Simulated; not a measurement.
Species: hydrogen isocyanide, CHN (charge 0, singlet). SMILES: [C-]#[NH+]
Geometry from a B3LYP-D3(BJ)/def2-TZVP optimisation:
```
N
C 1 1.1640
H 1 0.9974 2 180.00
```

Wanted: enthalpy of formation at 298 K, in kcal/mol. Set-up: open shells spin-unrestricted; valence correlation only; non-relativistic; no spin-orbit coupling; no dispersion term unless named; six Cartesian d functions in 6-31G* and its kin unless marked 5d. First-principles rows: single points at B3LYP-D3(BJ) geometries, with unscaled harmonic terms from B3LYP/6-31G* at its own minima, enthalpies of formation by atomisation with measured atoms.

```csv
species,coefficient,"E at MP2/6-31G*, Eh","E at wB97M-V/def2-TZVPD, Eh","H(298 K) - E, kcal/mol"
[C-]#[NH+] (CHN),+1,-93.12447,-93.41281,12.20
C atom,-1,-37.73297,-37.84643,-
H atom,-1,-0.49823,-0.49411,-
N atom,-1,-54.45701,-54.59266,-
```

The atoms take no thermal term, since their enthalpies of formation at 0 K are used: the result is the sum of coefficient times E, plus the molecule's thermal term, plus number times (enthalpy of formation minus H(298) - H(0)) over the atoms. Measured values of the atoms (G2/97 table in ASE), kcal/mol:

```csv
atom,number,enthalpy of formation of the gas at 0 K,H(298) - H(0) of the element's standard state
C,1,169.98,0.25
H,1,51.63,1.01
N,1,112.53,1.04
```

Measured values: Active Thermochemical Tables 1.112 (ions: stationary electron), as tabulated in the package chemicals; they hold spin-orbit and core effects, anharmonicity.  Value to compare with, the measured value: 45.9 kcal/mol. 1 Eh = 627.5095 kcal/mol.

Task: Compute it at each level from the table, and compare with the measured value.

Result: 
- MP2/6-31G*: the sum of coefficient times E is -0.43626 Eh, or -273.76 kcal/mol; the thermal terms add 12.20; the atoms' measured terms add 331.84. Result: 70.3 kcal/mol. Its error against the measured value is 24.4 kcal/mol.
- wB97M-V/def2-TZVPD: the sum of coefficient times E is -0.47961 Eh, or -300.96 kcal/mol; the thermal terms add 12.20; the atoms' measured terms add 331.84. Result: 43.1 kcal/mol. Its error against the measured value is -2.8 kcal/mol.
